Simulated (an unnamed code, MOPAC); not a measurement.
Reaction (SMILES): ClCCl → Cl[CH-]Cl + H+

Wanted: gas-phase deprotonation energy (enthalpy at 298 K), in kcal/mol. Terms: LANL2DZ with its own core potentials from Na on; dispersion terms only where a functional's name holds one; non-relativistic; PM7 with its own dispersion and hydrogen-bond terms; spin-orbit terms left out; valence correlation only. Basis-set limits of correlation are two-point, X^-3; Hartree-Fock from the larger set. [CCSD(T)-MP2]/basis is that difference in the basis named. First-principles rows: single points at B3LYP-D3(BJ) geometries (unnamed code), with unscaled harmonic terms from B3LYP/6-31G* at its own minima. Semi-empirical rows: MOPAC heats of formation at their own minima for 298 K, the proton's as measured. Anions need diffuse functions, which STO-3G, LANL2DZ, def2-SVP, cc-pVDZ and Pople sets without + lack.

| species | coefficient | E at B3LYP/LANL2DZ (unnamed code), Eh | E at B3LYP/def2-TZVPD (unnamed code), Eh | H(298 K) - E, kcal/mol | heat of formation at PM7 (MOPAC), kcal/mol |
|---|---|---|---|---|---|
| ClCCl | -1 | -69.17577 | -959.77913 | 21.42 | -18.21 |
| Cl[CH-]Cl | +1 | -68.56151 | -959.16861 | 11.98 | -27.40 |
| H+ | +1 | 0.00000 | 0.00000 | 1.48 | 365.69 |

Coupled cluster (unnamed code) is a level with limits of its own, used here on species with T1 under 0.025 (0.045 for open shells) and stable references: RI-MP2/CBS(aug-cc-pV(T+d)Z,aug-cc-pV(Q+d)Z)+[CCSD(T)-MP2]/aug-cc-pV(T+d)Z. Value to compare with, RI-MP2/CBS(aug-cc-pV(T+d)Z,aug-cc-pV(Q+d)Z)+[CCSD(T)-MP2]/aug-cc-pV(T+d)Z (unnamed code): 376.8 kcal/mol. 1 Eh = 627.5095 kcal/mol.

Task: Compute it at each level from the table, and compare with RI-MP2/CBS(aug-cc-pV(T+d)Z,aug-cc-pV(Q+d)Z)+[CCSD(T)-MP2]/aug-cc-pV(T+d)Z (unnamed code).

Result: 
- B3LYP/LANL2DZ: the sum of coefficient times E is 0.61426 Eh, or 385.45 kcal/mol; the thermal terms add -7.96. Result: 377.5 kcal/mol. Its difference against RI-MP2/CBS(aug-cc-pV(T+d)Z,aug-cc-pV(Q+d)Z)+[CCSD(T)-MP2]/aug-cc-pV(T+d)Z (unnamed code) is 0.7 kcal/mol.
- B3LYP/def2-TZVPD: the sum of coefficient times E is 0.61052 Eh, or 383.11 kcal/mol; the thermal terms add -7.96. Result: 375.1 kcal/mol. Its difference against RI-MP2/CBS(aug-cc-pV(T+d)Z,aug-cc-pV(Q+d)Z)+[CCSD(T)-MP2]/aug-cc-pV(T+d)Z (unnamed code) is -1.7 kcal/mol.
- PM7: the sum of coefficient times heat of formation is 356.50 kcal/mol; it needs no thermal term. Its difference against RI-MP2/CBS(aug-cc-pV(T+d)Z,aug-cc-pV(Q+d)Z)+[CCSD(T)-MP2]/aug-cc-pV(T+d)Z (unnamed code) is -20.3 kcal/mol.
